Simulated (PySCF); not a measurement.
Isomers of C4H5ClO.

All values: PBE0/pcSseg-1 (PySCF) at GFN2-xTB geometries, gas phase, one conformer each.

Task: Rank by the lowest Hirshfeld charge on any atom, highest value first.
A. `[CH2:1]=[CH:2][CH2:3][C:4](=[O:5])[Cl:6]` with C1–C2–C3–C4 -129°, C2–C3–C4–O5 -8°
B. `[CH3:1][C:2](=[O:3])/[CH:4]=[CH:5]/[Cl:6]` with C1–C2–C4–C5 179°
C. `[CH2:1]=[C:2]([CH3:3])[C:4](=[O:5])[Cl:6]` with C1–C2–C4–O5 -2°

Result: A (-0.190 e), C (-0.202 e), B (-0.238 e).

Task: Rank by the highest Hirshfeld charge on any atom, highest value first.
A. `[CH2:1]=[CH:2][CH2:3][C:4](=[O:5])[Cl:6]` with C1–C2–C3–C4 -129°, C2–C3–C4–O5 -8°
B. `[CH3:1][C:2](=[O:3])/[CH:4]=[CH:5]/[Cl:6]` with C1–C2–C4–C5 179°
C. `[O:1]=[C:2]([Cl:3])[CH:4]1[CH2:5][CH2:6]1` with O1–C2–C4–C5 145°

Result: A (+0.193 e), C (+0.182 e), B (+0.160 e).

Task: Rank by HOMO–LUMO gap, highest first.
A. `[CH3:1][C:2](=[O:3])/[CH:4]=[CH:5]/[Cl:6]` with C1–C2–C4–C5 179°
B. `[CH2:1]=[C:2]([CH3:3])[C:4](=[O:5])[Cl:6]` with C1–C2–C4–O5 -2°
C. `[CH2:1]=[CH:2][CH2:3][C:4](=[O:5])[Cl:6]` with C1–C2–C3–C4 -129°, C2–C3–C4–O5 -8°
D. `[O:1]=[C:2]([Cl:3])[CH:4]1[CH2:5][CH2:6]1` with O1–C2–C4–C5 145°

Result: D (7.43 eV), C (7.06 eV), B (6.20 eV), A (5.64 eV).

All values together:

| SMILES | μ (D) | HOMO (eV) | LUMO (eV) | lowest IAO charge (e) | highest IAO charge (e) | lowest Hirshfeld charge (e) | highest Hirshfeld charge (e) |
| --- | --- | --- | --- | --- | --- | --- | --- |
| CC(=O)/C=C/Cl | 2.33 | -7.56 | -1.92 | -0.478 (C) | +0.383 (C) | -0.238 (O) | +0.160 (C) |
| C=C(C)C(=O)Cl | 3.37 | -8.37 | -2.18 | -0.430 (C) | +0.350 (C) | -0.202 (O) | +0.174 (C) |
| O=C(Cl)C1CC1 | 3.54 | -8.38 | -0.95 | -0.356 (O) | +0.370 (C) | -0.209 (O) | +0.182 (C) |
| C=CCC(=O)Cl | 2.85 | -8.11 | -1.05 | -0.338 (O) | +0.377 (C) | -0.190 (O) | +0.193 (C) |

Conformers: `[CH3:1][C:2](=[O:3])/[CH:4]=[CH:5]/[Cl:6]` with C1–C2–C4–C5 179°; `[CH2:1]=[C:2]([CH3:3])[C:4](=[O:5])[Cl:6]` with C1–C2–C4–O5 -2°; `[O:1]=[C:2]([Cl:3])[CH:4]1[CH2:5][CH2:6]1` with O1–C2–C4–C5 145°; `[CH2:1]=[CH:2][CH2:3][C:4](=[O:5])[Cl:6]` with C1–C2–C3–C4 -129°, C2–C3–C4–O5 -8°.

Timing: 4 timed runs behind this (PBE0/pcSseg-1 NMR shielding; inputs of 11 atoms) needed 9.2 to 13 s of wall time each, on one thread of Arm Neoverse V1 or Arm Neoverse V2 (where recorded). Some hosts were shared, so the times are rough.
